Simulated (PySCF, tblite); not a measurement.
# C3H2F2: bond homolysis

Wanted: bond homolysis for C3H2F2 (`C#CC(F)F`).

Computed with tblite 0.8.0 and PySCF 2.14.0 and routines of our own; the level stands in each step. Atoms count from 0.

## Step 1: The starting structure

7 atoms, charge 0, multiplicity 1; geometry from: start built from the parent or by distance geometry.

## Step 2: Optimising the geometry with GFN2-xTB

The job: settings as JSON, then the geometry in Å.

```
{"job": {"kind": "relax", "xc": "GFN2-xTB", "basis": "xTB"}, "charge": 0, "multiplicity": 1}
C      1.726100     0.083200     0.288300
C      0.497700     0.037100     0.165600
C     -0.937100    -0.039100     0.085500
F     -1.313500    -1.340000    -0.120200
F     -1.361500     0.746600    -0.986400
H      2.763500     0.152300     0.372500
H     -1.368600     0.369800     1.040100
```

On the command line:

```bash
$ OMP_NUM_THREADS=1 python redox_run.py task.json out
```

This one command runs all jobs of the session in turn.

Standard output:

```text
step      E/eV     max force
  0    -457.59526    4.570
  1    -457.15571   14.201
  2    -457.72707    0.980
  3    -457.74606    0.388
  4    -457.75951    0.330
  5    -457.76122    0.216
  6    -457.76406    0.125
  7    -457.76456    0.087
  8    -457.76476    0.037
  9    -457.76485    0.036
 10    -457.76511    0.095
 11    -457.76544    0.123
 12    -457.76576    0.090
 13    -457.76593    0.037
 14    -457.76601    0.036
 15    -457.76609    0.049
 16    -457.76619    0.055
 17    -457.76625    0.034
 18    -457.76628    0.016
 19    -457.76630    0.017
 20    -457.76631    0.017
 21    -457.76631    0.010
```

Relaxation path: (the energy doesn't fall at every step)

| step | energy from step 0 (eV) | largest force (eV/Å) |
| --- | --- | --- |
| 0 | 0.0000 | 4.5703 |
| 1 | 0.4395 | 14.2007 |
| 2 | -0.1318 | 0.9795 |
| 3 | -0.1508 | 0.3881 |
| 4 | -0.1642 | 0.3298 |
| 5 | -0.1660 | 0.2162 |
| 6 | -0.1688 | 0.1249 |
| 7 | -0.1693 | 0.0874 |
| 8 | -0.1695 | 0.0366 |
| 9 | -0.1696 | 0.0363 |
| 10 | -0.1698 | 0.0947 |
| 11 | -0.1702 | 0.1227 |
| 12 | -0.1705 | 0.0896 |
| 13 | -0.1707 | 0.0374 |
| 14 | -0.1707 | 0.0355 |
| 15 | -0.1708 | 0.0486 |
| 16 | -0.1709 | 0.0547 |
| 17 | -0.1710 | 0.0344 |
| 18 | -0.1710 | 0.0156 |
| 19 | -0.1710 | 0.0175 |
| 20 | -0.1710 | 0.0171 |
| 21 | -0.1710 | 0.0097 |

Close pairs (by a distance rule), those that changed most:

```
 bond  before (Å)  after (Å)  change (Å)
C0–C1       1.235      1.196      -0.039
C2–F4       1.395      1.357      -0.038
C2–H6       1.125      1.105      -0.020
C1–C2       1.439      1.455      +0.016
C2–F3       1.370      1.357      -0.013
C0–H5       1.043      1.050      +0.007
```

The next job starts from the end point, and lists it.

## Step 3: Vibrational analysis with GFN2-xTB

The job: settings as JSON, then the geometry in Å.

```
{"job": {"kind": "ir", "xc": "GFN2-xTB", "basis": "xTB"}, "charge": 0, "multiplicity": 1}
C      1.726401     0.091966     0.273373
C      0.532606     0.048688     0.213714
C     -0.915667    -0.024321     0.092968
F     -1.326739    -1.299069    -0.124954
F     -1.358139     0.708014    -0.959998
H      2.772500     0.138839     0.349248
H     -1.424295     0.345692     1.001085
```

Standard output:

```text
mode    cm-1     km/mol
  1     159.6      0.00
  2     206.8      4.62
  3     434.2     17.84
  4     494.7      0.03
  5     572.8      5.84
  6     683.9     25.84
  7     689.7     11.85
  8     925.5     36.61
  9    1003.9    228.46
 10    1079.7    118.94
 11    1238.7      9.32
 12    1261.8     48.65
 13    2286.0      6.82
 14    2845.1     25.28
 15    3390.2     15.94
ZPE 103.313  H(298)-E 119.095  G(298)-E 29.355 kJ/mol  S 300.99 J/(mol K)
```

Which atoms move in the most intense modes:

| cm⁻¹ | km/mol | atoms |
| --- | --- | --- |
| 434 | 17.8 | F4 34 %, F3 34 %, C1 18 % |
| 684 | 25.8 | H5 68 %, C0 13 % |
| 926 | 36.6 | C2 52 %, C0 13 % |
| 1004 | 228.5 | C2 64 %, F3 16 %, F4 16 % |
| 1080 | 118.9 | C2 50 %, H6 20 %, F4 12 %, F3 12 % |
| 1262 | 48.6 | H6 68 %, C2 29 % |
| 2845 | 25.3 | H6 94 % |
| 3390 | 15.9 | H5 86 %, C0 13 % |

## Step 4: Geometry optimisation at PBE0-D3(BJ)/def2-SVP

The job, as its differences from that of step 3:

```diff
@@ -1,2 +1,2 @@
-{"job": {"kind": "ir", "xc": "GFN2-xTB", "basis": "xTB"}, "charge": 0, "multiplicity": 1}
+{"job": {"xc": "PBE0", "basis": "def2-SVP", "d3": "d3bj", "grid": 1, "kind": "geom"}, "charge": 0, "multiplicity": 1}
 C      1.726401     0.091966     0.273373
```

Standard output:

```text
step   0  E = -314.55186364  max force = 0.021287
step   1  E = -314.55016094  max force = 0.022035
step   2  E = -314.55221579  max force = 0.006251
step   3  E = -314.55313776  max force = 0.002787
step   4  E = -314.55316724  max force = 0.000578
step   5  E = -314.55316645  max force = 0.000191
optimisation converged
```

Run time: 8.7 s. Hardware: 1 thread of Arm Neoverse V2, shared host.

The steps of the relaxation: (the energy doesn't fall at every step)

```csv
step,energy from step 0 (eV),largest force component (eV/Å)
0,0.0000,1.0946
1,0.0463,1.1331
2,-0.0096,0.3214
3,-0.0347,0.1433
4,-0.0355,0.0297
5,-0.0355,0.0098
```

Close pairs (by a distance rule), those that changed most:

```csv
bond,before (Å),after (Å),change (Å)
C0–H5,1.050,1.075,+0.025
C0–C1,1.196,1.208,+0.012
C1–C2,1.455,1.466,+0.011
C2–F3,1.357,1.348,-0.009
C2–F4,1.357,1.349,-0.008
C2–H6,1.105,1.105,+0.000
```

The end geometry stands in the next job.

```csv
at the end point,value
point group (found at 0.08 Å tolerance),Cs
"rotational constants (GHz, main isotopes)","10.044, 3.948, 3.004"
dipole moment (D),2.09
```

## Step 5: Harmonic vibrations (C₃H₂F₂): PBE0-D3(BJ)/def2-SVP

The job: settings as JSON, then the geometry in Å.

```
{"job": {"xc": "PBE0", "basis": "def2-SVP", "d3": "d3bj", "grid": 2, "kind": "hessian"}, "charge": 0, "multiplicity": 1}
C      1.721366     0.240924     0.026269
C      0.527287     0.069282     0.090775
C     -0.928713    -0.078719     0.179684
F     -1.259849    -0.917896     1.181723
F     -1.423093    -0.582504    -0.969399
H      2.785693     0.382707    -0.032192
H     -1.415884     0.894964     0.368613
```

Standard output:

```text
coarse grid: 6672 points
cycle   1  E = -314.4152551597  dE =  6.706e-01  |g| = 7.215e-01  |ddm| = 2.944e+00
cycle   2  E = -314.3365707034  dE =  7.868e-02  |g| = 1.007e+00  |ddm| = 1.392e+00
cycle   3  E = -314.5057362220  dE = -1.692e-01  |g| = 1.252e-01  |ddm| = 8.080e-01
cycle   4  E = -314.5084399669  dE = -2.704e-03  |g| = 7.236e-02  |ddm| = 1.450e-01
cycle   5  E = -314.5097093109  dE = -1.269e-03  |g| = 1.382e-02  |ddm| = 6.010e-02
cycle   6  E = -314.5097555708  dE = -4.626e-05  |g| = 2.221e-03  |ddm| = 1.489e-02
cycle   7  E = -314.5097567989  dE = -1.228e-06  |g| = 3.742e-04  |ddm| = 2.535e-03
final grid: 67576 points
cycle   8  E = -314.5532089016  dE = -1.637e-05  |g| = 4.817e-03  |ddm| = 1.567e-02
cycle   9  E = -314.5532067873  dE =  2.114e-06  |g| = 6.252e-03  |ddm| = 8.616e-03
cycle  10  E = -314.5532137708  dE = -6.983e-06  |g| = 6.603e-04  |ddm| = 4.803e-03
cycle  11  E = -314.5532138434  dE = -7.268e-08  |g| = 3.251e-04  |ddm| = 7.741e-04
cycle  12  E = -314.5532138685  dE = -2.511e-08  |g| = 9.492e-05  |ddm| = 3.077e-04
cycle  13  E = -314.5532138707  dE = -2.186e-09  |g| = 6.288e-06  |ddm| = 8.303e-05
cycle  14  E = -314.5532138707  dE = -6.025e-12  |g| = 3.834e-06  |ddm| = 7.729e-06
converged SCF energy = -314.5532138707

mode    cm-1
  1     185.1
  2     240.8
  3     485.7
  4     559.5
  5     659.8
  6     730.7
  7     745.7
  8     973.5
  9    1163.1
 10    1172.2
 11    1384.8
 12    1397.0
 13    2266.3
 14    3085.3
 15    3486.2
ZPE 110.869  H(298)-E 125.834  G(298)-E 37.576 kJ/mol  S 296.02 J/(mol K)
```

Wall time 37 s (1 thread of Arm Neoverse V2, shared host); peak memory 1.2 GiB.

Zero-point energy 110.87 kJ/mol (xTB gave 103.31).

## Step 6: Single point (C3H2F2): M06-2X/def2-TZVP

Geometry: PBE0-D3(BJ)/def2-SVP.

The job, as its differences from that of step 5:

```diff
@@ -1,2 +1,2 @@
-{"job": {"xc": "PBE0", "basis": "def2-SVP", "d3": "d3bj", "grid": 2, "kind": "hessian"}, "charge": 0, "multiplicity": 1}
+{"job": {"kind": "sp", "xc": "M06-2X", "basis": "def2-TZVP", "grid": 3}, "charge": 0, "multiplicity": 1}
 C      1.721366     0.240924     0.026269
```

Standard output:

```text
coarse grid: 31088 points
cycle   1  E = -315.0422355483  dE =  8.055e-01  |g| = 7.278e-01  |ddm| = 3.129e+00
cycle   2  E = -315.0273869400  dE =  1.485e-02  |g| = 8.533e-01  |ddm| = 1.224e+00
cycle   3  E = -315.1381724828  dE = -1.108e-01  |g| = 9.219e-02  |ddm| = 4.825e-01
cycle   4  E = -315.1391232671  dE = -9.508e-04  |g| = 6.417e-02  |ddm| = 1.008e-01
cycle   5  E = -315.1400672357  dE = -9.440e-04  |g| = 1.438e-02  |ddm| = 5.843e-02
cycle   6  E = -315.1401086842  dE = -4.145e-05  |g| = 2.761e-03  |ddm| = 1.656e-02
cycle   7  E = -315.1401105210  dE = -1.837e-06  |g| = 2.901e-04  |ddm| = 2.876e-03
final grid: 90496 points
cycle   8  E = -315.1408043244  dE = -8.636e-06  |g| = 1.730e-03  |ddm| = 1.862e-02
cycle   9  E = -315.1408044869  dE = -1.625e-07  |g| = 1.563e-03  |ddm| = 3.482e-03
cycle  10  E = -315.1408048426  dE = -3.557e-07  |g| = 3.151e-04  |ddm| = 1.533e-03
cycle  11  E = -315.1408048559  dE = -1.332e-08  |g| = 2.243e-04  |ddm| = 4.286e-04
cycle  12  E = -315.1408048673  dE = -1.137e-08  |g| = 4.837e-05  |ddm| = 1.672e-04
cycle  13  E = -315.1408048678  dE = -4.711e-10  |g| = 8.915e-06  |ddm| = 6.198e-05
converged SCF energy = -315.1408048678
```

Wall time 9.5 s (1 thread of Arm Neoverse V2, shared host); peak memory 0.7 GiB.

The fields below are evaluated on a grid from the run's orbitals.

Frontier orbitals at M06-2X/def2-TZVP, with the share of their density that lies nearest to each atom:

```
orbital  energy (eV)                                  lies on
   HOMO       -10.14                   C0, C1 about 44 % each
   LUMO         0.87  C0, C1 about 29 % each; H5 15 %; C2 9 %
```

ELF in a plane through or near 4 of the atoms.

Ten even steps from ' ' (0.00) to '@' (1.00):
```
                                                        
                                                        
                                                        
                                ......                  
                    ....      ..==++==::                
                ..::----..    ::**####==..              
            ..::--==****==..  ::##%%%%**--              
        ..++**++++**####**--..::**##%%**::              
        **@@@@@@##++##%%******==++**++--                
        @@@@@@@@##==--####==@@--==--::                  
        @@@@@@@@##++--##++==@@::##--::                  
        **@@@@@@##**##%%******--****++::                
        ..++**++++**####**--..::**##%%**--              
            ..::--==****==..  ::##%%%%**--              
                ..::----..    ::**####==..              
                    ....      ..==++==::                
                                ......                  
                                                        
                                                        
                                                        
```
The map spans 10.8 Å across and 7.4 Å up, centred on the molecule. Atoms in the plane (x, y in Å): C0 (-1.7, 0.0), C1 (-0.5, 0.0), C2 (0.9, 0.0), H5 (-2.8, 0.0).

log10 of the density (e/Å³) in the same plane.

Ten even steps from ' ' (-4.0) to '@' (1.9):
```
                                                        
                                                        
                              ....::....                
              ..............::::------::::              
          ....::::::----::::--====++====--..            
        ....::::--------------==++****++--::..          
        ::::--========++======++**####++==::..          
      ..::--====++++++++++++++**######**==--..          
      ::--==++******************####**++==::..          
      ::--++**####@@####@@######@@****++--::..          
      ::--++**####@@%%##@@######%%****++--::..          
      ::--==++******************####**++==::..          
      ..::--====++++++++++++++++######++==--..          
        ::::--========++======++**####++==::..          
        ....::::--------------==++**++++--::..          
          ....::::::----::::--====++++==--..            
              ..............::::------::::              
                              ....::....                
                                                        
                                                        
```
The map spans 10.8 Å across and 7.4 Å up, centred on the molecule. Atoms in the plane (x, y in Å): C0 (-1.7, 0.0), C1 (-0.5, 0.0), C2 (0.9, 0.0), H5 (-2.8, 0.0).

On the surface of density 0.002 e/bohr³ the electrostatic potential runs from -0.73 V near F4 to 2.05 V near H5.

## Step 7: Optimising the geometry with GFN2-xTB

This step treats C3H2F radical, labelled `C#C[CH]F` (the label fixes atoms and charge, not where charge and spin sit).

The job: settings as JSON, then the geometry in Å.

```
{"job": {"kind": "relax", "xc": "GFN2-xTB", "basis": "xTB"}, "charge": 0, "multiplicity": 2}
C      1.737600     0.234800     0.021000
C      0.516600     0.077900     0.067800
C     -0.911300    -0.086300     0.182900
F     -1.425600    -0.567900    -0.990000
H      2.782500     0.378900    -0.020900
H     -1.426900     0.893200     0.359800
```

Standard output:

```text
step      E/eV     max force
  0    -326.75573    3.332
  1    -326.90902    2.782
  2    -327.07840    2.898
  3    -327.15689    0.916
  4    -327.19535    0.660
  5    -327.23400    0.921
  6    -327.25083    0.617
  7    -327.26383    0.507
  8    -327.27454    0.684
  9    -327.28800    0.794
 10    -327.29921    0.541
 11    -327.30551    0.175
 12    -327.30798    0.212
 13    -327.30964    0.225
 14    -327.31069    0.120
 15    -327.31146    0.085
 16    -327.31223    0.120
 17    -327.31293    0.133
 18    -327.31347    0.081
 19    -327.31384    0.072
 20    -327.31414    0.066
 21    -327.31437    0.072
 22    -327.31447    0.027
 23    -327.31450    0.016
 24    -327.31452    0.021
 25    -327.31454    0.018
 26    -327.31454    0.008
```

Relaxation path:

| step | energy from step 0 (eV) | largest force (eV/Å) |
| --- | --- | --- |
| 0 | 0.0000 | 3.3316 |
| 1 | -0.1533 | 2.7815 |
| 2 | -0.3227 | 2.8982 |
| 3 | -0.4012 | 0.9165 |
| 4 | -0.4396 | 0.6599 |
| 5 | -0.4783 | 0.9212 |
| 6 | -0.4951 | 0.6172 |
| 7 | -0.5081 | 0.5074 |
| 8 | -0.5188 | 0.6842 |
| 9 | -0.5323 | 0.7941 |
| 10 | -0.5435 | 0.5407 |
| 11 | -0.5498 | 0.1746 |
| 12 | -0.5522 | 0.2122 |
| 13 | -0.5539 | 0.2251 |
| 14 | -0.5550 | 0.1203 |
| 15 | -0.5557 | 0.0851 |
| 16 | -0.5565 | 0.1195 |
| 17 | -0.5572 | 0.1326 |
| 18 | -0.5577 | 0.0814 |
| 19 | -0.5581 | 0.0722 |
| 20 | -0.5584 | 0.0659 |
| 21 | -0.5586 | 0.0718 |
| 22 | -0.5587 | 0.0271 |
| 23 | -0.5588 | 0.0164 |
| 24 | -0.5588 | 0.0214 |
| 25 | -0.5588 | 0.0180 |
| 26 | -0.5588 | 0.0075 |

Distances of close pairs at the start and the end, largest changes first:

```
 bond  before (Å)  after (Å)  change (Å)
C1–C2       1.442      1.357      -0.085
C2–H5       1.121      1.077      -0.044
C2–F3       1.368      1.342      -0.026
C0–C1       1.232      1.217      -0.014
C0–H4       1.056      1.049      -0.007
```

The final coordinates are the input of the step that follows.

## Step 8: Vibrational analysis with GFN2-xTB

The job: settings as JSON, then the geometry in Å.

```
{"job": {"kind": "ir", "xc": "GFN2-xTB", "basis": "xTB"}, "charge": 0, "multiplicity": 2}
C      1.741726     0.234251     0.016275
C      0.525214     0.200842    -0.018280
C     -0.829757     0.151760    -0.068016
F     -1.460283    -0.698148    -0.893786
H      2.788349     0.280482     0.062015
H     -1.492348     0.761448     0.522393
```

Standard output:

```text
mode    cm-1     km/mol
  1     190.0      1.25
  2     307.5      1.88
  3     456.7     32.78
  4     504.7      2.98
  5     514.2      5.78
  6     674.4     22.11
  7    1010.3     61.16
  8    1158.1     34.96
  9    1331.1    108.41
 10    2114.3      9.99
 11    3102.2     10.81
 12    3393.4     14.85
ZPE 88.266  H(298)-E 103.088  G(298)-E 17.208 kJ/mol  S 288.05 J/(mol K)
```

The strongest bands and the atoms that carry them (share of the mass-weighted mode):

```csv
cm⁻¹,km/mol,atoms
457,32.8,"H5 48 %, H4 38 %, C2 11 %"
674,22.1,"H4 75 %, C0 11 %"
1010,61.2,"C2 48 %, F3 23 %, C0 14 %"
1158,35.0,"H5 77 %, F3 12 %"
1331,108.4,"C2 67 %, H5 14 %"
2114,10.0,"C1 61 %, C0 30 %"
3102,10.8,H5 93 %
3393,14.8,"H4 88 %, C0 12 %"
```

## Step 9: Optimising the geometry at PBE0-D3(BJ)/def2-SVP

This step treats C₃H₂F radical, labelled `C#C[CH]F` (the label fixes atoms and charge, not where charge and spin sit).

The job, as its differences from that of step 8:

```diff
@@ -1,2 +1,2 @@
-{"job": {"kind": "ir", "xc": "GFN2-xTB", "basis": "xTB"}, "charge": 0, "multiplicity": 2}
+{"job": {"xc": "PBE0", "basis": "def2-SVP", "d3": "d3bj", "grid": 1, "kind": "geom"}, "charge": 0, "multiplicity": 2}
 C      1.741726     0.234251     0.016275
```

Standard output:

```text
step   0  E = -214.83320035  max force = 0.021719
step   1  E = -214.83102700  max force = 0.013081
step   2  E = -214.83326417  max force = 0.010555
step   3  E = -214.83417934  max force = 0.009591
step   4  E = -214.83450069  max force = 0.006028
step   5  E = -214.83464656  max force = 0.001690
step   6  E = -214.83466297  max force = 0.001517
step   7  E = -214.83468274  max force = 0.000453
step   8  E = -214.83468315  max force = 0.000160
optimisation converged
```

Wall time 12 s (1 thread of Arm Neoverse V2, shared host).

Step by step: (the energy doesn't fall at every step)

| step | energy from step 0 (eV) | largest force component (eV/Å) |
| --- | --- | --- |
| 0 | 0.0000 | 1.1168 |
| 1 | 0.0591 | 0.6727 |
| 2 | -0.0017 | 0.5428 |
| 3 | -0.0266 | 0.4932 |
| 4 | -0.0354 | 0.3100 |
| 5 | -0.0394 | 0.0869 |
| 6 | -0.0398 | 0.0780 |
| 7 | -0.0403 | 0.0233 |
| 8 | -0.0403 | 0.0082 |

Distances of close pairs at the start and the end, largest changes first:

```csv
bond,before (Å),after (Å),change (Å)
C0–H4,1.049,1.075,+0.026
C1–C2,1.357,1.373,+0.016
C2–F3,1.342,1.327,-0.016
C2–H5,1.077,1.092,+0.015
C0–C1,1.217,1.230,+0.012
```

The end geometry stands in the next job.

| at the end point | value |
| --- | --- |
| point group (found at 0.08 Å tolerance) | Cs |
| rotational constants (GHz, main isotopes) | 54.529, 4.577, 4.223 |
| dipole moment (D) | 1.35 |
| ⟨S²⟩ | 0.778 |

## Step 10: Harmonic vibrations (C₃H₂F radical): PBE0-D3(BJ)/def2-SVP

The job: settings as JSON, then the geometry in Å.

```
{"job": {"xc": "PBE0", "basis": "def2-SVP", "d3": "d3bj", "grid": 2, "kind": "hessian"}, "charge": 0, "multiplicity": 2}
C      1.750514     0.200270     0.063789
C      0.524615     0.171311    -0.025918
C     -0.846595     0.157786    -0.092835
F     -1.468451    -0.422979    -1.110744
H      2.822172     0.220473     0.140142
H     -1.510972     0.606290     0.648699
```

Standard output:

```text
coarse grid: 5584 points
cycle   1  E = -214.7551960091  dE =  4.891e-01  |g| = 3.338e-01  |ddm| = 1.966e+00
cycle   2  E = -214.7207051660  dE =  3.449e-02  |g| = 4.561e-01  |ddm| = 6.802e-01
cycle   3  E = -214.7999208603  dE = -7.922e-02  |g| = 7.114e-02  |ddm| = 4.004e-01
cycle   4  E = -214.8016941814  dE = -1.773e-03  |g| = 4.814e-02  |ddm| = 9.231e-02
cycle   5  E = -214.8029908929  dE = -1.297e-03  |g| = 1.079e-02  |ddm| = 4.357e-02
cycle   6  E = -214.8031098551  dE = -1.190e-04  |g| = 6.223e-03  |ddm| = 2.011e-02
cycle   7  E = -214.8031528011  dE = -4.295e-05  |g| = 2.569e-03  |ddm| = 1.114e-02
cycle   8  E = -214.8031664674  dE = -1.367e-05  |g| = 1.127e-03  |ddm| = 6.734e-03
cycle   9  E = -214.8031708639  dE = -4.396e-06  |g| = 5.268e-04  |ddm| = 4.102e-03
final grid: 55976 points
cycle  10  E = -214.8346465482  dE = -1.323e-05  |g| = 2.840e-03  |ddm| = 8.960e-03
cycle  11  E = -214.8346450071  dE =  1.541e-06  |g| = 3.856e-03  |ddm| = 5.622e-03
cycle  12  E = -214.8346507319  dE = -5.725e-06  |g| = 5.745e-04  |ddm| = 3.194e-03
cycle  13  E = -214.8346509336  dE = -2.018e-07  |g| = 2.948e-04  |ddm| = 6.892e-04
cycle  14  E = -214.8346510259  dE = -9.225e-08  |g| = 1.840e-04  |ddm| = 4.359e-04
cycle  15  E = -214.8346511312  dE = -1.054e-07  |g| = 5.999e-05  |ddm| = 6.962e-04
cycle  16  E = -214.8346511495  dE = -1.826e-08  |g| = 1.843e-05  |ddm| = 4.017e-04
cycle  17  E = -214.8346511499  dE = -4.396e-10  |g| = 1.063e-05  |ddm| = 5.336e-05
cycle  18  E = -214.8346511500  dE = -8.799e-11  |g| = 2.007e-06  |ddm| = 1.710e-05
converged SCF energy = -214.8346511500

mode    cm-1
  1     221.0
  2     382.4
  3     447.3
  4     529.1
  5     607.2
  6     730.8
  7    1042.4
  8    1246.4
  9    1426.1
 10    2052.1
 11    3243.4
 12    3479.2
ZPE 92.157  H(298)-E 106.363  G(298)-E 21.652 kJ/mol  S 284.12 J/(mol K)
```

Run time: 37 s. Hardware: 1 thread of Arm Neoverse V2, shared host; peak memory 1 GiB.

Zero-point energy 92.16 kJ/mol (xTB gave 88.27).

## Step 11: Single point (C3H2F radical): M06-2X/def2-TZVP

Geometry: PBE0-D3(BJ)/def2-SVP.

The job: settings as JSON, then the geometry in Å.

```
{"job": {"kind": "sp", "xc": "M06-2X", "basis": "def2-TZVP", "grid": 3}, "charge": 0, "multiplicity": 2}
C      1.750514     0.200270     0.063789
C      0.524615     0.171311    -0.025918
C     -0.846595     0.157786    -0.092835
F     -1.468451    -0.422979    -1.110744
H      2.822172     0.220473     0.140142
H     -1.510972     0.606290     0.648699
```

Standard output:

```text
coarse grid: 25784 points
cycle   1  E = -215.1827057033  dE =  6.093e-01  |g| = 3.350e-01  |ddm| = 1.739e+00
cycle   2  E = -215.1806277244  dE =  2.078e-03  |g| = 3.773e-01  |ddm| = 4.687e-01
cycle   3  E = -215.2298820213  dE = -4.925e-02  |g| = 5.140e-02  |ddm| = 2.598e-01
cycle   4  E = -215.2306860755  dE = -8.041e-04  |g| = 4.080e-02  |ddm| = 5.941e-02
cycle   5  E = -215.2316075544  dE = -9.215e-04  |g| = 9.259e-03  |ddm| = 3.263e-02
cycle   6  E = -215.2317199014  dE = -1.123e-04  |g| = 5.162e-03  |ddm| = 2.102e-02
cycle   7  E = -215.2317526294  dE = -3.273e-05  |g| = 2.167e-03  |ddm| = 1.123e-02
cycle   8  E = -215.2317615898  dE = -8.960e-06  |g| = 4.243e-04  |ddm| = 7.424e-03
final grid: 76232 points
cycle   9  E = -215.2322239675  dE = -5.514e-06  |g| = 1.136e-03  |ddm| = 1.213e-02
cycle  10  E = -215.2322241019  dE = -1.344e-07  |g| = 1.188e-03  |ddm| = 1.904e-03
cycle  11  E = -215.2322245319  dE = -4.300e-07  |g| = 1.705e-04  |ddm| = 9.707e-04
cycle  12  E = -215.2322245716  dE = -3.978e-08  |g| = 1.309e-04  |ddm| = 4.089e-04
cycle  13  E = -215.2322245871  dE = -1.545e-08  |g| = 5.859e-05  |ddm| = 1.519e-04
cycle  14  E = -215.2322245959  dE = -8.797e-09  |g| = 2.770e-05  |ddm| = 1.983e-04
converged SCF energy = -215.2322245959
```

It took 9.3 s on 1 thread of Arm Neoverse V2, shared host; peak memory 0.57 GiB.

(Continued in part 2 of 3.)
